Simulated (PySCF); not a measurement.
# H2S2: QCISD(T)/STO-3G

Aim: the energy change on altering one bond length of H2S2 at QCISD(T)/STO-3G, from 2 runs. 

Program for the calculation: PySCF 2.14.0.

8 further runs of the same task are left out: 8 set aside as unsound or not needed.

## Step 1: The structure to begin with

The species is H2S2 (4 atoms), meant as a singlet with charge 0. Geometry: relaxed at GFN2-xTB.

Bond lengths: S1–S2 2.045 Å, S1–H3 1.340 Å, S2–H4 1.340 Å. Angles: S1–S2–H4 98.2°, S2–S1–H3 98.1°.

## Step 2: The energy at QCISD(T)/STO-3G

The input, calc.py:

```python
from pyscf import gto, cc

mol = gto.Mole()
mol.atom = '''
S     -0.807631    -0.967200    -1.689302
S     -0.798428     1.355897     1.399682
H      1.335810    -0.147115    -2.758490
H      0.270250    -0.241564     3.048109
'''
mol.basis = 'sto-3g'
mol.unit = 'bohr'
mol.max_memory = 1860
mol.verbose = 3
mol.build()

mf = mol.RHF()
mf.conv_tol = 1e-10
mf.kernel()
if not mf.converged:
    mf = mf.newton().run(mf.mo_coeff, mf.mo_occ)

mycc = cc.QCISD(mf, frozen=10)
mycc.kernel()
e_t = mycc.qcisd_t()
etot = mycc.e_tot + e_t
print('E = %.10f Eh' % etot)
```

Run with:

```console
$ OMP_NUM_THREADS=1 python calc.py
```

The log of the run:

```text
converged SCF energy = -787.490681886161
E(QCISD) = -787.5590648267868  E_corr = -0.06838294062583047
QCISD(T) correction = -0.00026189741973797
E = -787.5593267242 Eh
```

It took 1 s on 1 thread of Arm Neoverse V1, shared host; peak memory 0.12 GiB.

## Step 3: The distorted shape

The input, input.py:

```python
from pyscf import gto, scf, cc

system = gto.M(
    atom='''
S     -1.662555     0.310741    -3.008015
S     -1.653352     2.633838     0.080969
H      0.480886     1.130825    -4.077203
H      0.270250    -0.241564     3.048109
''',
    max_memory=1860,
    basis='sto-3g',
    unit='bohr',
    verbose=3,
)

hf = scf.RHF(system)
hf.conv_tol = 1e-10
hf.kernel()
if not hf.converged:
    hf = hf.newton().run(hf.mo_coeff, hf.mo_occ)

mycc = cc.QCISD(hf, frozen=10)
mycc.kernel()
e_t = mycc.qcisd_t()
e_final = mycc.e_tot + e_t
print('E = %.10f Eh' % e_final)
```

Run with:

```console
$ OMP_NUM_THREADS=1 python input.py
```

The log of the run:

```text
converged SCF energy = -787.266586490046
E(QCISD) = -787.4393385492583  E_corr = -0.1727520592125401
QCISD(T) correction = -0.00327692675808281
E = -787.4426154760 Eh
```

Wall time 0.85 s (1 thread of Arm Neoverse V1, shared host); peak memory 0.1 GiB.

## Step 4: Summary of results

Level: QCISD(T)/STO-3G, 10 core orbitals frozen.

| quantity | value |
| --- | --- |
| first shape: total energy | -787.55933 Eh |
| first shape: dipole moment (Hartree–Fock density) | 1.08 D |
| first shape: HOMO energy (Hartree–Fock orbitals) | -7.35 eV |
| first shape: LUMO energy (Hartree–Fock orbitals) | 9.34 eV |
| first shape: HOMO–LUMO gap (Hartree–Fock orbitals) | 16.68 eV |
| first shape: correlation energy (10 core orbitals frozen) | -68.6 mEh |
| first shape: (T) correction | -0.26 mEh |
| first shape: T1 diagnostic | 0.006 |
| distorted shape: total energy | -787.44262 Eh |
| distorted shape: dipole moment (Hartree–Fock density) | 1.10 D |
| distorted shape: HOMO energy (Hartree–Fock orbitals) | -5.86 eV |
| distorted shape: LUMO energy (Hartree–Fock orbitals) | 3.08 eV |
| distorted shape: HOMO–LUMO gap (Hartree–Fock orbitals) | 8.93 eV |
| distorted shape: correlation energy (10 core orbitals frozen) | -176.0 mEh |
| distorted shape: (T) correction | -3.28 mEh |
| distorted shape: T1 diagnostic | 0.014 |
| energy change with the S2–H4 bond stretched from 1.340 to 2.412 Å | 3.176 eV |

What this shows: One bond (distorted shape) is far stretched, which a spin-restricted single reference describes badly; perturbation theory on it can break down and give far too much correlation. With the S2–H4 bond stretched from 1.340 to 2.412 Å the energy rises by 3.18 eV (306 kJ/mol). The first shape isn't relaxed at this level, so the change isn't measured from a minimum. A restricted reference can't describe the breaking bond well at this length. The minimal basis adds a large error of its own. The triples (first shape) make up 0.4 % of the correlation energy. The triples (distorted shape) make up 1.9 % of the correlation energy.
